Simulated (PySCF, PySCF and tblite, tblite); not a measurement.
**C3H8O: conformers and averaged spectra**

Aim: find the conformers of C3H8O (`CCOC`), weigh them, and average their properties.

Computed with tblite 0.8.0 (tight binding) and PySCF 2.14.0 (DFT, with response routines of our own); each step states its level. Atoms count from 0 throughout.

### 1 The starting structure

12 atoms, charge 0, multiplicity 1; geometry from: MMFF94s geometry.

Bonds of the start (Å): C0–C1 1.52, C0–H4 1.09, C0–H5 1.10, C0–H6 1.10, C1–H7 1.09, C1–H8 1.08, C1–O2 1.44, C3–H10 1.10, C3–H11 1.09, C3–H9 1.08, O2–C3 1.41.

### 2 GFN2-xTB relaxation, conformer 1

The job: settings as JSON, then the geometry in Å.

```
{"job": {"xc": "GFN2-xTB", "basis": "xTB", "kind": "relax"}, "charge": 0, "multiplicity": 1}
C     -1.397600    -0.298900     0.324200
C     -0.510900     0.636800    -0.480500
O      0.725900     0.891000     0.217400
C      1.657400    -0.157100     0.100600
H     -0.972800    -1.298300     0.416100
H     -1.550700     0.080300     1.340700
H     -2.383900    -0.385700    -0.159100
H     -0.303900     0.240000    -1.469000
H     -1.008000     1.591700    -0.593600
H      1.876700    -0.381900    -0.935700
H      1.290400    -1.066100     0.609900
H      2.578700     0.147600     0.602800
```

Launch:

```bash
> OMP_NUM_THREADS=1 python ens_run.py task.json out
```

The driver reads the study from task.json and runs its stages one after another.

What it wrote:

```text
step      E/eV     max force
  0    -395.99729    1.158
  1    -396.02897    0.235
  2    -396.03332    0.231
  3    -396.03808    0.192
  4    -396.04191    0.175
  5    -396.04362    0.084
  6    -396.04436    0.067
  7    -396.04485    0.059
  8    -396.04520    0.047
  9    -396.04542    0.037
 10    -396.04542    0.037
 11    -396.04552    0.033
 12    -396.04584    0.031
 13    -396.04595    0.033
 14    -396.04620    0.035
 15    -396.04639    0.035
 16    -396.04658    0.032
 17    -396.04669    0.026
 18    -396.04677    0.026
 19    -396.04684    0.022
 20    -396.04692    0.027
 21    -396.04698    0.022
 22    -396.04702    0.014
 23    -396.04705    0.015
 24    -396.04708    0.017
 25    -396.04713    0.025
 26    -396.04722    0.033
 27    -396.04735    0.031
 28    -396.04749    0.032
 29    -396.04760    0.030
 30    -396.04770    0.033
 31    -396.04782    0.036
 32    -396.04798    0.035
 33    -396.04812    0.031
 34    -396.04821    0.031
 35    -396.04829    0.030
 36    -396.04840    0.030
 37    -396.04854    0.038
 38    -396.04865    0.031
 39    -396.04872    0.023
 40    -396.04875    0.021
 41    -396.04878    0.023
 42    -396.04882    0.020
 43    -396.04887    0.023
 44    -396.04891    0.021
 45    -396.04896    0.023
 46    -396.04904    0.024
 47    -396.04912    0.025
 48    -396.04921    0.027
 49    -396.04929    0.028
 50    -396.04939    0.030
 51    -396.04951    0.032
 52    -396.04959    0.024
 53    -396.04964    0.025
 54    -396.04967    0.020
 55    -396.04970    0.012
 56    -396.04973    0.012
 57    -396.04975    0.010
 58    -396.04977    0.010
 59    -396.04978    0.008
 60    -396.04979    0.007
 61    -396.04980    0.004
 62    -396.04980    0.002
```

Relaxing gained 0.053 eV and moved the atoms by 0.10 Å on average (rms).

GFN2-xTB relaxation, conformer 2:

The job: settings as JSON, then the geometry in Å.

```
{"job": {"xc": "GFN2-xTB", "basis": "xTB", "kind": "relax"}, "charge": 0, "multiplicity": 1}
C      1.683800     0.244500     0.716200
C      0.479500    -0.161000    -0.134700
O     -0.693500     0.294100     0.517400
C     -1.866700    -0.047200    -0.231100
H      1.707600     1.334300     0.837500
H      1.595300    -0.176000     1.721800
H      2.611400    -0.086200     0.257800
H      0.569700     0.281600    -1.119800
H      0.458500    -1.260000    -0.215300
H     -1.845400     0.397900    -1.213600
H     -2.743600     0.322900     0.310900
H     -1.955400    -1.145600    -0.304100
```

What it wrote:

```text
step      E/eV     max force
  0    -396.00113    1.100
  1    -396.03461    0.257
  2    -396.03817    0.238
  3    -396.04196    0.175
  4    -396.04453    0.150
  5    -396.04576    0.063
  6    -396.04613    0.041
  7    -396.04632    0.041
  8    -396.04650    0.039
  9    -396.04650    0.039
 10    -396.04656    0.022
 11    -396.04662    0.016
 12    -396.04665    0.018
 13    -396.04672    0.022
 14    -396.04678    0.019
 15    -396.04683    0.022
 16    -396.04689    0.023
 17    -396.04696    0.026
 18    -396.04704    0.028
 19    -396.04708    0.016
 20    -396.04710    0.010
 21    -396.04711    0.009
 22    -396.04712    0.009
 23    -396.04713    0.009
 24    -396.04713    0.005
 25    -396.04713    0.003
```

Gain 0.046 eV; displacement 0.02 Å root mean square.

### 3 DFT optimisation, start 1: PBE0-D3(BJ)/def2-SVP

The job: settings as JSON, then the geometry in Å.

```
{"job": {"kind": "geom", "xc": "PBE0", "basis": "def2-SVP", "d3": "d3bj", "grid": 1, "maxiter": 40}, "charge": 0, "multiplicity": 1}
C     -1.395175    -0.323438     0.300458
C     -0.499772     0.652046    -0.461948
O      0.737856     0.909943     0.162123
C      1.643447    -0.163640     0.132915
H     -0.976447    -1.326926     0.296607
H     -1.507837     0.006115     1.330313
H     -2.374557    -0.357591    -0.168744
H     -0.332591     0.279827    -1.485084
H     -0.986598     1.629048    -0.521187
H      1.784588    -0.534939    -0.890199
H      1.319525    -0.994417     0.769506
H      2.588760     0.223285     0.509214
```

What it wrote:

```text
step      E/eV     max force
  0     -5278.22621   0.9149
  1     -5278.25325   0.2642
  2     -5278.25379   0.0871
  3     -5278.25576   0.0720
  4     -5278.25535   0.1540
  5     -5278.25628   0.0248
```

It took 14 s on 1 thread of AMD EPYC 7R43, shared host; peak memory 0.38 GiB.

Relaxing gained 0.030 eV and moved the atoms by 0.04 Å on average (rms).

### 4 DFT optimisation, start 2: PBE0-D3(BJ)/def2-SVP

The job: settings as JSON, then the geometry in Å.

```
{"job": {"kind": "geom", "xc": "PBE0", "basis": "def2-SVP", "d3": "d3bj", "grid": 1, "maxiter": 40}, "charge": 0, "multiplicity": 1}
C      1.672400     0.254343     0.729645
C      0.486526    -0.163379    -0.124011
O     -0.698201     0.286135     0.495541
C     -1.810797    -0.512575     0.200462
H      1.691307     1.335910     0.829143
H      1.584479    -0.181379     1.720829
H      2.598433    -0.080678     0.270800
H      0.568597     0.271840    -1.133553
H      0.458846    -1.260133    -0.232087
H     -2.016780    -0.528014    -0.878027
H     -2.658434    -0.076187     0.724903
H     -1.662658    -1.545829     0.541438
```

What it wrote:

```text
step      E/eV     max force
  0     -5278.22978   0.8471
  1     -5278.27667   0.3794
  2     -5278.28042   0.6045
  3     -5278.25978   1.0450
  4     -5278.29579   0.3298
  5     -5278.30135   0.0761
  6     -5278.30349   0.2993
  7     -5278.30585   0.0562
  8     -5278.30647   0.0470
  9     -5278.30700   0.0485
 10     -5278.30711   0.0163
```

It took 25 s on 1 thread of AMD EPYC 7R43, shared host; peak memory 0.39 GiB.

Relaxing gained 0.077 eV and moved the atoms by 0.25 Å on average (rms).

### 5 Shieldings, conformer 1: PBE0/pcSseg-1

The job: settings as JSON, then the geometry in Å.

```
{"job": {"xc": "PBE0", "basis": "pcSseg-1", "kind": "nmr", "pop": true}, "charge": 0, "multiplicity": 1}
C     -1.396877    -0.310140     0.307330
C     -0.494763     0.649313    -0.448650
O      0.731890     0.896913     0.180892
C      1.642237    -0.154922     0.121998
H     -0.972502    -1.324305     0.361872
H     -1.560111     0.048015     1.335280
H     -2.375293    -0.388417    -0.191228
H     -0.326427     0.277639    -1.481721
H     -0.988805     1.629716    -0.538201
H      1.814387    -0.494800    -0.919005
H      1.329983    -1.034672     0.716337
H      2.597480     0.204974     0.529069
```

What it wrote:

```text
coarse grid: 9304 points
cycle   1  E = -193.9948878710  dE =  2.502e-01  |g| = 5.341e-01  |ddm| = 2.727e+00
cycle   2  E = -193.9454593663  dE =  4.943e-02  |g| = 7.533e-01  |ddm| = 1.089e+00
cycle   3  E = -194.0506469259  dE = -1.052e-01  |g| = 6.986e-02  |ddm| = 6.995e-01
cycle   4  E = -194.0514326509  dE = -7.857e-04  |g| = 2.749e-02  |ddm| = 5.459e-02
cycle   5  E = -194.0516068863  dE = -1.742e-04  |g| = 4.212e-03  |ddm| = 2.111e-02
cycle   6  E = -194.0516104909  dE = -3.605e-06  |g| = 5.882e-04  |ddm| = 3.233e-03
final grid: 87808 points
cycle   7  E = -194.0863348084  dE = -1.832e-05  |g| = 1.076e-02  |ddm| = 1.739e-02
cycle   8  E = -194.0863159519  dE =  1.886e-05  |g| = 1.494e-02  |ddm| = 1.446e-02
cycle   9  E = -194.0863572545  dE = -4.130e-05  |g| = 1.181e-03  |ddm| = 8.738e-03
cycle  10  E = -194.0863575593  dE = -3.048e-07  |g| = 9.216e-05  |ddm| = 1.083e-03
cycle  11  E = -194.0863575610  dE = -1.712e-09  |g| = 2.768e-05  |ddm| = 9.557e-05
cycle  12  E = -194.0863575611  dE = -1.462e-10  |g| = 1.097e-05  |ddm| = 2.750e-05
converged SCF energy = -194.0863575611

GIAO shielding tensors (ppm)
atom      isotropic    diamagn.    paramagn.     s11        s22        s33       span
  0 C      170.770     249.120     -78.350    151.617    174.982    185.712     34.095
  1 C      116.193     244.071    -127.879     85.642     96.855    166.081     80.439
  2 O      312.387     394.741     -82.354    259.652    317.566    359.942    100.290
  3 C      128.365     245.271    -116.906     91.455    111.882    181.757     90.302
  4 H       29.700      30.694      -0.994     25.350     29.361     34.389      9.040
  5 H       30.317      29.628       0.689     26.788     27.898     36.266      9.478
  6 H       30.593      29.004       1.590     26.992     27.782     37.006     10.014
  7 H       28.247      30.427      -2.180     23.562     28.535     32.644      9.081
  8 H       27.470      29.297      -1.827     22.440     27.380     32.589     10.149
  9 H       28.653      29.499      -0.845     25.148     26.358     34.454      9.306
 10 H       27.853      30.269      -2.416     23.686     26.437     33.437      9.751
 11 H       27.694      28.395      -0.701     23.934     25.467     33.681      9.747
```

Wall time 5.8 s (1 thread of AMD EPYC 7R43, shared host); peak memory 0.51 GiB.

In short: HOMO -7.29 eV, LUMO 1.54 eV; dipole 1.32 D.

### 6 Single-point energy, conformer 1: PBE0/def2-TZVP

Changed since step 5:

```diff
@@ -1,2 +1,2 @@
-{"job": {"xc": "PBE0", "basis": "pcSseg-1", "kind": "nmr", "pop": true}, "charge": 0, "multiplicity": 1}
+{"job": {"xc": "PBE0", "basis": "def2-TZVP", "kind": "sp"}, "charge": 0, "multiplicity": 1}
 C     -1.396877    -0.310140     0.307330
```

What it wrote:

```text
coarse grid: 9304 points
cycle   1  E = -194.1303938755  dE =  2.407e-01  |g| = 5.529e-01  |ddm| = 2.217e+00
cycle   2  E = -194.0653812528  dE =  6.501e-02  |g| = 8.182e-01  |ddm| = 1.247e+00
cycle   3  E = -194.1896994753  dE = -1.243e-01  |g| = 7.907e-02  |ddm| = 8.751e-01
cycle   4  E = -194.1906952561  dE = -9.958e-04  |g| = 3.209e-02  |ddm| = 5.565e-02
cycle   5  E = -194.1909257011  dE = -2.304e-04  |g| = 5.141e-03  |ddm| = 2.133e-02
cycle   6  E = -194.1909310503  dE = -5.349e-06  |g| = 7.812e-04  |ddm| = 4.431e-03
final grid: 87808 points
cycle   7  E = -194.1837288180  dE = -4.975e-05  |g| = 1.056e-02  |ddm| = 4.824e-02
cycle   8  E = -194.1837107216  dE =  1.810e-05  |g| = 1.463e-02  |ddm| = 1.280e-02
cycle   9  E = -194.1837498744  dE = -3.915e-05  |g| = 1.354e-03  |ddm| = 7.625e-03
cycle  10  E = -194.1837502479  dE = -3.735e-07  |g| = 2.045e-04  |ddm| = 1.301e-03
cycle  11  E = -194.1837502572  dE = -9.377e-09  |g| = 4.345e-05  |ddm| = 2.176e-04
cycle  12  E = -194.1837502576  dE = -3.932e-10  |g| = 1.345e-05  |ddm| = 3.976e-05
converged SCF energy = -194.1837502576
```

It took 4.2 s on 1 thread of AMD EPYC 7R43, shared host; peak memory 0.75 GiB.

This run: HOMO -7.35 eV, LUMO 1.33 eV; dipole 1.20 D.

### 7 Shieldings, conformer 2: PBE0/pcSseg-1

The job: settings as JSON, then the geometry in Å.

```
{"job": {"xc": "PBE0", "basis": "pcSseg-1", "kind": "nmr", "pop": false}, "charge": 0, "multiplicity": 1}
C      1.691116     0.311104     0.692637
C      0.493269    -0.310739     0.017507
O     -0.664905     0.059189     0.707752
C     -1.828231    -0.462811     0.154366
H      1.601158     1.407488     0.700507
H      1.767355    -0.031431     1.735043
H      2.618202     0.040106     0.166739
H      0.432528     0.018580    -1.042191
H      0.592817    -1.417344    -0.006180
H     -1.974640    -0.136339    -0.896080
H     -2.679973    -0.105491     0.751182
H     -1.834977    -1.572258     0.163802
```

What it wrote:

```text
coarse grid: 9304 points
cycle   1  E = -193.9964299937  dE =  2.597e-01  |g| = 5.382e-01  |ddm| = 2.729e+00
cycle   2  E = -193.9402871385  dE =  5.614e-02  |g| = 7.767e-01  |ddm| = 1.108e+00
cycle   3  E = -194.0532463222  dE = -1.130e-01  |g| = 6.561e-02  |ddm| = 7.112e-01
cycle   4  E = -194.0539224680  dE = -6.761e-04  |g| = 2.693e-02  |ddm| = 5.064e-02
cycle   5  E = -194.0540904720  dE = -1.680e-04  |g| = 3.475e-03  |ddm| = 2.000e-02
cycle   6  E = -194.0540928682  dE = -2.396e-06  |g| = 8.647e-04  |ddm| = 2.576e-03
final grid: 87808 points
cycle   7  E = -194.0884072575  dE = -1.742e-05  |g| = 1.020e-02  |ddm| = 1.665e-02
cycle   8  E = -194.0883920087  dE =  1.525e-05  |g| = 1.387e-02  |ddm| = 1.339e-02
cycle   9  E = -194.0884273569  dE = -3.535e-05  |g| = 1.160e-03  |ddm| = 7.978e-03
cycle  10  E = -194.0884276530  dE = -2.960e-07  |g| = 6.399e-05  |ddm| = 1.020e-03
cycle  11  E = -194.0884276537  dE = -7.102e-10  |g| = 3.643e-05  |ddm| = 8.640e-05
cycle  12  E = -194.0884276540  dE = -2.872e-10  |g| = 1.067e-05  |ddm| = 3.118e-05
converged SCF energy = -194.0884276540

GIAO shielding tensors (ppm)
atom      isotropic    diamagn.    paramagn.     s11        s22        s33       span
  0 C      166.952     246.557     -79.605    152.163    165.140    183.554     31.391
  1 C      114.638     246.351    -131.712     83.494     95.423    164.997     81.504
  2 O      306.400     396.625     -90.226    284.445    306.975    327.780     43.334
  3 C      124.981     243.944    -118.963     94.693     97.844    182.406     87.713
  4 H       29.941      29.301       0.640     26.297     28.055     35.470      9.173
  5 H       29.944      28.784       1.160     26.296     28.044     35.491      9.195
  6 H       30.387      28.330       2.057     26.687     27.674     36.800     10.113
  7 H       28.190      31.499      -3.310     24.683     27.632     32.254      7.571
  8 H       28.172      30.932      -2.760     24.655     27.608     32.253      7.598
  9 H       28.201      29.387      -1.186     24.610     25.980     34.013      9.403
 10 H       27.574      28.217      -0.643     23.786     25.176     33.758      9.972
 11 H       28.173      28.915      -0.743     24.548     25.953     34.017      9.469
```

Run time: 4.5 s. Hardware: 1 thread of AMD EPYC 7R43, shared host; peak memory 0.52 GiB.

This run: HOMO -7.30 eV, LUMO 1.60 eV; dipole 1.21 D.

### 8 Single-point energy, conformer 2: PBE0/def2-TZVP

Changed since step 7:

```diff
@@ -1,2 +1,2 @@
-{"job": {"xc": "PBE0", "basis": "pcSseg-1", "kind": "nmr", "pop": false}, "charge": 0, "multiplicity": 1}
+{"job": {"xc": "PBE0", "basis": "def2-TZVP", "kind": "sp"}, "charge": 0, "multiplicity": 1}
 C      1.691116     0.311104     0.692637
```

What it wrote:

```text
coarse grid: 9304 points
cycle   1  E = -194.1322361916  dE =  2.501e-01  |g| = 5.565e-01  |ddm| = 2.212e+00
cycle   2  E = -194.0591617926  dE =  7.307e-02  |g| = 8.436e-01  |ddm| = 1.282e+00
cycle   3  E = -194.1925525546  dE = -1.334e-01  |g| = 7.527e-02  |ddm| = 8.939e-01
cycle   4  E = -194.1934365250  dE = -8.840e-04  |g| = 3.192e-02  |ddm| = 5.360e-02
cycle   5  E = -194.1936657986  dE = -2.293e-04  |g| = 4.002e-03  |ddm| = 2.004e-02
cycle   6  E = -194.1936689084  dE = -3.110e-06  |g| = 1.070e-03  |ddm| = 3.110e-03
final grid: 87808 points
cycle   7  E = -194.1861058357  dE = -4.595e-05  |g| = 9.807e-03  |ddm| = 3.579e-02
cycle   8  E = -194.1860918169  dE =  1.402e-05  |g| = 1.328e-02  |ddm| = 1.163e-02
cycle   9  E = -194.1861240785  dE = -3.226e-05  |g| = 1.312e-03  |ddm| = 7.235e-03
cycle  10  E = -194.1861244335  dE = -3.550e-07  |g| = 1.516e-04  |ddm| = 1.222e-03
cycle  11  E = -194.1861244385  dE = -5.006e-09  |g| = 4.940e-05  |ddm| = 1.563e-04
cycle  12  E = -194.1861244390  dE = -5.209e-10  |g| = 1.477e-05  |ddm| = 3.710e-05
converged SCF energy = -194.1861244390
```

It took 3.8 s on 1 thread of AMD EPYC 7R43, shared host; peak memory 0.73 GiB.

Key values: HOMO -7.36 eV, LUMO 1.33 eV; dipole 1.07 D.

### 9 Boltzmann average: properties at PBE0/pcSseg-1

The job: settings as JSON, then the geometry in Å.

```
{"job": {"study": "conf", "smiles": "CCOC", "search": {"seed": 8526, "n_embed": 90, "ff_keep": 14, "window": 4.0, "nmax": 5, "temps": [180, 230, 298.15, 330, 400], "t_ref": 298.15, "order": 0.002, "geom": true}, "level": {"nmr": {"xc": "PBE0", "basis": "pcSseg-1"}, "sp": {"xc": "PBE0", "basis": "def2-TZVP"}}, "kind": "conf"}, "charge": 0, "multiplicity": 1}
C      1.691116     0.311104     0.692637
C      0.493269    -0.310739     0.017507
O     -0.664905     0.059189     0.707752
C     -1.828231    -0.462811     0.154366
H      1.601158     1.407488     0.700507
H      1.767355    -0.031431     1.735043
H      2.618202     0.040106     0.166739
H      0.432528     0.018580    -1.042191
H      0.592817    -1.417344    -0.006180
H     -1.974640    -0.136339    -0.896080
H     -2.679973    -0.105491     0.751182
H     -1.834977    -1.572258     0.163802
```

What it wrote:

```text
conformer  sym    E(xTB)   E(DFT)   G(298.15 K)  weight  dipole/D
    1     C1      0.000    1.292    1.068   0.1415    1.204
    2     Cs      0.028    0.000    0.000   0.8585    1.067

mean shielding (ppm) by class
class atoms           180 K      230 K   298.15 K      330 K      400 K
  0 C  0            167.078    167.239    167.492    167.608    167.837
  1 C  1            114.689    114.755    114.858    114.905    114.998
  2 O  2            306.597    306.849    307.247    307.428    307.787
  3 C  3            125.093    125.235     125.46    125.562    125.765
  4 H  4,5,6         30.094     30.099     30.107      30.11     30.117
  5 H  7,8            28.17     28.157     28.135     28.126     28.106
  6 H  9,10,11       27.985     27.989     27.994     27.997     28.002
```

The search (ETKDG and KDG, MMFF94s, GFN2-xTB) embedded 90 structures, kept 2 distinct ones after the force field and 2 after xTB; 2 were carried on (window 4.0 kcal/mol at the search's own energies). Energies: PBE0/def2-TZVP with D3(BJ).

The conformers at 298 K:

| no. | group | mirror pair | ΔE xTB | ΔE DFT | ΔG | weight (%) | μ (D) | C0–C1–O2–C3 (°) | A, B, C (GHz) |
| --- | --- | --- | --- | --- | --- | --- | --- | --- | --- |
| 1 | C1 | yes | 0.00 | 1.29 | 1.07 | 14.1 | 1.20 | 73 | 16.17, 5.21, 4.53 |
| 2 | Cs | no | 0.03 | 0.00 | 0.00 | 85.9 | 1.07 | 180 | 28.52, 4.19, 3.93 |

Energies in kcal/mol. ΔG holds xTB vibrations and rotation, symmetry numbers and mirror pairs.

Weights (%) by temperature:

| no. | 180 K | 230 K | 298 K | 330 K | 400 K |
| --- | --- | --- | --- | --- | --- |
| 2 | 96.7 | 92.5 | 85.9 | 82.8 | 76.8 |
| 1 | 3.3 | 7.5 | 14.1 | 17.2 | 23.2 |

How the weights hang on the way they are made:

| scheme | 2 | 1 | mean μ (D) |
| --- | --- | --- | --- |
| DFT free energy | 86 | 14 | 1.09 |
| DFT energy, symmetry counted | 82 | 18 | 1.09 |
| DFT energy alone | 90 | 10 | 1.08 |
| xTB energy, symmetry counted | 32 | 68 | 1.16 |
| xTB free energy | 40 | 60 | 1.15 |
| lowest conformer only | 100 | 0 | 1.07 |
| equal weights | 50 | 50 | 1.14 |

Shifts against references run at the same level (1H TMS 31.27, 17O H2O 334.6, 13C TMS 184.4 ppm of shielding), by class of atoms, at 298 K:

| atoms | environment | no. 2 | no. 1 | average |
| --- | --- | --- | --- | --- |
| C1 | sp3 CH2 bonded to O | 69.8 | 68.2 | 69.5 |
| C3 | methyl carbon bonded to O | 59.4 | 56.0 | 58.9 |
| C0 | methyl carbon | 17.5 | 13.6 | 16.9 |
| H9, H10, H11 | hydrogen on a methyl carbon bonded to O | 3.29 | 3.20 | 3.27 |
| H7, H8 | hydrogen on an sp3 CH2 bonded to O | 3.09 | 3.41 | 3.13 |
| H4, H5, H6 | hydrogen on a methyl carbon | 1.18 | 1.06 | 1.16 |
| O2 | ether oxygen | 28.2 | 22.2 | 27.3 |

Effective distances for nuclear Overhauser effects, ⟨r⁻⁶⟩^(−1/6) over all pairs of two classes (Å): H4···H7 2.62; H7···H9 2.79; H4···H9 4.01.

(Part 1 of 3 ends here.)
